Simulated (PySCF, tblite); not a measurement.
Isomers of [C3H8P]+ (charge +1), one GFN2-xTB conformer each. Single-point energies are computed at PBE0/pcSseg-1 (PySCF, gas phase, no added dispersion term), electronic only.

```json
{"SMILES": "C=C[PH2+]C", "GFN2-xTB relative energy (kcal/mol)": "0.0"}
{"SMILES": "C[C@@H]1C[PH2+]1", "GFN2-xTB relative energy (kcal/mol)": "9.4"}
```

Conformers: `[CH2:1]=[CH:2][PH2+:3][CH3:4]` (charge +1) with C1–C2–P3–C4 -126°.

**Question.** What does PBE0/pcSseg-1 give for the same structures?

**Answer.** 
```json
{"SMILES": "C=C[PH2+]C", "PBE0/pcSseg-1 E (Eh)": "-459.89112", "PBE0/pcSseg-1 (kcal/mol)": "0.0", "GFN2-xTB (kcal/mol)": "0.0", "point group": "C1"}
{"SMILES": "C[C@@H]1C[PH2+]1", "PBE0/pcSseg-1 E (Eh)": "-459.86931", "PBE0/pcSseg-1 (kcal/mol)": "13.7", "GFN2-xTB (kcal/mol)": "9.4", "point group": "C1"}
```

Both levels put the same isomer lowest. As drawn, the higher has a three-membered ring, which the lower lacks.

**Question.** Which frontier levels and rotational constants go with these structures?

**Answer.** 
```
          SMILES  HOMO (eV, PBE0/pcSseg-1)  LUMO (eV)      A, B, C (MHz)
      C=C[PH2+]C                    -13.52      -5.89  15124, 3166, 2933
C[C@@H]1C[PH2+]1                    -14.17      -5.98  10859, 4508, 3746
```

**Question.** What happens when harmonic zero-point energies from GFN2-xTB frequencies are added?

**Answer.** 
| SMILES | ZPE (kcal/mol) | electronic (kcal/mol) | with ZPE (kcal/mol) |
| --- | --- | --- | --- |
| C=C[PH2+]C | 60.0 | 0.0 | 0.0 |
| C[C@@H]1C[PH2+]1 | 60.9 | 13.7 | 14.6 |

The zero-point energies span 0.9 kcal/mol. The order is unchanged.

Wall times with 12 atoms in the input: PBE0/pcSseg-1 NMR shielding in PySCF (2 runs), 7.7 to 14 s each. They ran on one thread of Arm Neoverse N1 or Arm Neoverse V1. The hosts were shared, so the times are rough.
